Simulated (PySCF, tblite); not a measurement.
A database entry of computed molecular properties. Lists by class give the value and the number of equivalent atoms.

```json
{
 "formula": "C5H7O",
 "smiles": "OC12C[C](C1)C2",
 "inchi": "InChI=1S/C5H7O/c6-5-1-4(2-5)3-5/h6H,1-3H2",
 "charge": 0,
 "multiplicity": 2,
 "geometry_level": "GFN2-xTB",
 "atoms_angstrom": [
  ["O", 0.245, 1.873, 0.208],
  ["C", 0.099, 0.503, 0.04],
  ["C", -1.0, -0.201, -0.788],
  ["C", -0.041, -1.243, -0.198],
  ["C", 1.164, -0.386, -0.614],
  ["C", -0.085, -0.54, 1.164],
  ["H", -0.541, 2.227, 0.64],
  ["H", -2.011, -0.174, -0.391],
  ["H", -0.977, -0.056, -1.862],
  ["H", 2.088, -0.525, -0.065],
  ["H", 1.333, -0.244, -1.676],
  ["H", -1.034, -0.536, 1.692],
  ["H", 0.755, -0.698, 1.832]
 ],
 "electronic_structure_code": "PySCF",
 "results": {
  "GFN2-xTB geometry": {
   "point_group": "Cs",
   "rotational_constants_GHz": [6.04, 3.841, 3.823]
  },
  "GFN2-xTB harmonic vibrations, gas phase": {
   "strongest_ir_bands_cm-1_km_per_mol_modes": [
    [241.3, 121.5, 1],
    [360.9, 51.4, 1],
    [1236.1, 154.0, 1],
    [1285.9, 77.1, 1],
    [3027.0, 87.8, 1],
    [3048.3, 81.1, 1]
   ],
   "zpe_kcal_per_mol": 66.5
  },
  "UKS B3LYP, pcH-1 on C H O, non-relativistic, mean-field spin-orbit, GIAO": {
   "g_iso": 2.0022,
   "g_tensor": [2.00196, 2.0022, 2.00242],
   "s2": 0.753,
   "a_iso_by_class_MHz": [
    ["13C", 388.1, 1],
    ["13C", 161.8, 1],
    ["17O", -54.9, 1],
    ["13C", 11.5, 3],
    ["1H", -1.9, 1]
   ],
   "spin_populations_mulliken_by_atom": [0.05, 0.06, 0.02, 0.83, 0.02, 0.02, 0.01, 0.0, 0.0, 0.0, 0.0, 0.0, 0.0]
  }
 }
}
```

At 9.50 GHz, hν = g·μB·B₀ (B₀ the magnetic field) puts the centre of the isotropic spectrum, to first order, at 339.0 mT. The zero-point energy, half the sum of the 33 harmonic wavenumbers, equals 23240 cm⁻¹ or 278 kJ/mol. g_iso is shifted by about -120 ppm from the free-electron value 2.002319; the principal values span 0.0005. With B = h/(8π²I), that is 505.379 GHz u Å² over I, the principal moments of inertia are 83.7, 131.6 and 132.2 u Å² (most abundant isotopes).

 In GFN2-xTB open shells enter through the occupations alone, without spin polarisation, so single modes can be far off. Hyperfine couplings depend on the geometry, which wasn't re-optimised at a DFT level. Couplings of like nuclei are plain means over topologically equivalent atoms, as if these changed places fast (by rotation of a methyl-like group, say); in this geometry the members of some sets differ.

For the EPR job (B3LYP), hardware: Arm Neoverse V2, one thread, no GPU, on a shared host. Cost: 30 s (grids of density and orbitals included), 0.83 GiB resident at most.

The values belong to the conformer `[OH:1][C:2]12[CH2:3][C:4]([CH2:5]1)[CH2:6]2`: H–O1–C2–C3 61°.
